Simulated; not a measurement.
How far a parabola holds: energy against volume of cubic perovskite BaSnO₃

Cubic perovskite BaSnO₃, treated with LDA (plane waves, PAW). Numerical settings: plane-wave cutoff 520 eV, 8×8×8 k mesh, Fermi–Dirac smearing 0.01 eV, scalar-relativistic PAW data made under PBE. The cell has no free parameter but its volume, all volumes share cutoff and mesh, and the runs aren't spin-polarised. Energies are free energies at the run's smearing, counted from the lowest row; static lattice.

```
V (Å³/atom)  E (meV/atom)
-----------  ------------
12.797                  ?
13.070              12.15
13.342               2.91
13.614               0.00
13.887               2.73
14.159              10.47
```

Task: Fit E against V with a parabola, and predict the withheld value at V = 12.797.

Result: With u = V - 13.6, the rows have u = -0.5300, -0.2580, 0.0140, 0.2870, 0.5590. Least squares gives E = 0.018 - 2.407·u + 38.173·u². Residuals (row less fit): 0.133, -0.270, 0.008, 0.259, -0.131; standard error 0.296 (degrees of freedom: 2). The fitted curve has its minimum at V = 13.6, where E = -0.02. Its curvature is d²E/dV² = 2 × 38.173 meV/Å⁶, so B = V0·d²E/dV² × 0.1602 = 167 GPa. At the withheld row, u = -0.8030, so E = 0.018 - 2.407 × (-0.8030) + 38.173 × (-0.8030)² = 26.565 meV/atom. The calculation gives 28.52 meV/atom, 1.955 meV/atom above the prediction (6.9 % of the range of E with the withheld row included). The row lies outside the fitted rows, so this is an extrapolation. From the scatter of the fitted rows alone, a prediction at this place has a standard error of 0.701 meV/atom, so the miss is 2.8 times that.

The residuals are curvature that a parabola lacks, not noise. A solid that stiffens under compression and softens on expansion lies above the parabola at the compressed end and under it at the expanded end, as this row does. A third-order Birch-Murnaghan fit to the whole scan has B0 = 166 GPa. Only scans are tabulated whose curvature falls smoothly with volume, and where the parabola meets the shown rows within 5 % of their range and misses the end by 0.1 meV or more.

Note: these are single-point runs with the atoms on sites fixed by the cubic symmetry; distorted cells were not tried here.

Spin–orbit coupling is not included.
